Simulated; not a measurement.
System: C$_{4}$H$_{14}$Si$_{2}$, net charge 0, singlet state. 
Geometry from a B3LYP-D3(BJ)/def2-TZVP optimisation:
```
C
H 1 1.0980
C 1 1.5556 2 108.04
H 3 1.0968 1 107.56 2 74.45
C 3 1.5295 4 106.88 1 119.75
H 5 1.0918 3 111.11 4 -60.14
H 5 1.0919 6 107.91 3 122.13
H 5 1.0921 6 107.94 7 116.22
C 3 1.5299 4 107.28 5 118.82
H 9 1.0906 3 111.97 4 64.13
H 9 1.0914 10 107.92 3 121.87
H 9 1.0933 10 107.74 11 115.59
Si 1 1.8847 2 104.07 3 119.43
H 13 1.4821 1 111.45 2 -179.03
H 13 1.4830 14 108.20 10 145.61
H 13 1.4845 14 108.20 15 117.75
Si 1 1.8875 2 104.84 3 -124.33
H 17 1.4822 1 108.67 2 -42.87
H 17 1.4828 18 108.13 1 120.97
H 17 1.4830 18 108.34 19 116.72
```


Property: enthalpy of formation at 298 K (from the atomisation energy, B3LYP-D3(BJ)/def2-TZVP harmonic zero-point and thermal terms from the program, and the atoms' enthalpies of formation in the G2/97 table, which holds older values for B and Si; no spin-orbit terms, and no core term in the frozen-core levels), in kcal/mol. Valence correlation only, unless marked. Open shells are spin-unrestricted. No spin-orbit coupling. No relativistic terms. The coupled-cluster limit lacks core correlation, which all-electron functionals hold. CBS marks a two-point X^-3 extrapolation of the correlation energy; Hartree-Fock from the larger set. [CCSD(T)-MP2]/basis is that difference in the basis named.

```tsv
level	program	enthalpy of formation at 298 K (kcal/mol)
SVWN5/def2-TZVPD	unnamed code	-211.2
BLYP-D4/def2-TZVPD	unnamed code + dftd4	6.5
```

### Question
What does RI-MP2/CBS(aug-cc-pV(T+d)Z,aug-cc-pV(Q+d)Z)+[CCSD(T)-MP2]/aug-cc-pV(T+d)Z give?

### Answer
-13.5 kcal/mol
